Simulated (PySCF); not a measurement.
# doublet C3HNO+ at 5 levels

We compute a comparison of 5 runs (UB3LYP/def2-SVPD, UM06-2X/def2-SVPD, UPBE/def2-SVPD, UPBE0/def2-SVPD, USVWN5/def2-SVPD) of doublet C3HNO+. Input form: a Python script.

The results are computed with PySCF 2.14.0.

1 further run of the same task is left out (set aside as unsound or not needed).

## 1. Starting point

The species is C3HNO+ (6 atoms), meant as a doublet with charge +1. As SMILES of the parent species, `N#CC=C=O`. Geometry: relaxed at GFN2-xTB. That shape belongs to the parent species and isn't relaxed for this state.

Bond lengths: N1–C2 1.145 Å, C2–C3 1.405 Å, C3–C4 1.304 Å, C4–O5 1.154 Å, C3–H6 1.078 Å. Angles: N1–C2–C3 178.5°, C2–C3–C4 121.6°, C3–C4–O5 179.7°, C2–C3–H6 117.1°, C4–C3–H6 121.3°.

## 2. The energy at UB3LYP/def2-SVPD (run 1)

run.py

```python
from pyscf import gto, dft

mol = gto.M(
    atom='''
N    0.319850  -2.191310   0.741300
C    0.290700  -1.077520   0.476500
C    0.281600   0.295720   0.177810
C   -0.571500   0.806770  -0.665180
O   -1.328460   1.253510  -1.412850
H    1.007820   0.912820   0.682410
''',
    verbose=3,
    basis='def2-svpd',
    max_memory=1860,
    charge=1,
    spin=1,
)

myscf = dft.UKS(mol, xc='b3lyp')
myscf.conv_tol = 1e-10
myscf.grids.level = 5
myscf.kernel()
if not myscf.converged:
    myscf = myscf.newton().run(myscf.mo_coeff, myscf.mo_occ)

e_tot = myscf.e_tot
print('Final energy', e_tot)
```

Started as:

```bash
$ OMP_NUM_THREADS=1 python run.py
```

Output:

```text
WARN: HOMO -0.284098745689026 >= LUMO -0.284098745689024

converged SCF energy = -244.286738292046  <S^2> = 0.76563657  2S+1 = 2.0155759
Final energy -244.28673829204644
```

It took 45 s on 1 thread of Arm Neoverse V2, shared host; peak memory 0.6 GiB.

## 3. A single-point energy at UM06-2X/def2-SVPD (run 2)

job.py

```python
from pyscf import gto, dft

mol = gto.Mole()
mol.atom = '''
N    0.319850  -2.191310   0.741300
C    0.290700  -1.077520   0.476500
C    0.281600   0.295720   0.177810
C   -0.571500   0.806770  -0.665180
O   -1.328460   1.253510  -1.412850
H    1.007820   0.912820   0.682410
'''
mol.charge = 1
mol.basis = 'def2-svpd'
mol.max_memory = 1860
mol.spin = 1
mol.verbose = 3
mol.build()

mf = dft.UKS(mol, xc='m06-2x')
mf.grids.level = 5
mf.conv_tol = 1e-10
mf.kernel()
if not mf.converged:
    mf = mf.newton().run(mf.mo_coeff, mf.mo_occ)

e_tot = mf.e_tot
print(f'total energy: {e_tot:.8f} hartree')
```

Started as:

```bash
$ OMP_NUM_THREADS=1 python job.py
```

Output:

```text
converged SCF energy = -244.178503443701  <S^2> = 0.77272623  2S+1 = 2.0225986
total energy: -244.17850344 hartree
```

Wall time 2 min (1 thread of Arm Neoverse V2, shared host); peak memory 0.66 GiB.

Runs 3 to 4 aren't shown in full; the table further down has their settings and results.

## 4. A single-point energy at USVWN5/def2-SVPD (run 5)

input.xyz

```xyz
6

N      0.319850    -2.191310     0.741300
C      0.290700    -1.077520     0.476500
C      0.281600     0.295720     0.177810
C     -0.571500     0.806770    -0.665180
O     -1.328460     1.253510    -1.412850
H      1.007820     0.912820     0.682410
```

calc.py

```python
from pyscf import gto, dft

system = gto.M(
    atom='input.xyz',
    spin=1,
    verbose=3,
    basis='def2-svpd',
    charge=1,
    max_memory=1860,
)

calc0 = dft.UKS(system)
calc0.xc = 'svwn'
calc0.conv_tol = 1e-10
calc0.grids.level = 5
calc0.kernel()
if not calc0.converged:
    calc0 = calc0.newton().run(calc0.mo_coeff, calc0.mo_occ)

energy = calc0.e_tot
print('Final energy', energy)
```

Started as:

```bash
$ OMP_NUM_THREADS=1 python calc.py
```

Output:

```text
converged SCF energy = -242.270277578261  <S^2> = 0.75315105  2S+1 = 2.0031486
Final energy -242.2702775782608
```

It took 26 s on 1 thread of Arm Neoverse V2, shared host; peak memory 0.41 GiB.

## 5. All runs side by side

```csv
run,level,energy (Eh),HOMO energy (eV),LUMO energy (eV),⟨S²⟩,wall time
1,UB3LYP/def2-SVPD,-244.286738,-15.75,-12.92,0.766,45 s
2,UM06-2X/def2-SVPD,-244.178503,-17.13,-11.86,0.773,2 min
3,UPBE/def2-SVPD,-244.018217,-14.66,-13.60,0.756,41 s
4,UPBE0/def2-SVPD,-244.004930,-16.07,-12.65,0.771,49 s
5,USVWN5/def2-SVPD,-242.270278,-14.78,-13.98,0.753,26 s
```

## 6. Results

```
                                 quantity          value
                      run 5: total energy  -242.27028 Eh
run 5: HOMO energy (highest over α and β)      -14.78 eV
 run 5: LUMO energy (lowest over α and β)      -13.98 eV
                              run 5: ⟨S²⟩          0.753
```

**Reading.** Totals of different functionals can't be ranked against each other. All runs together took 4.7 min, the longest 2 min.
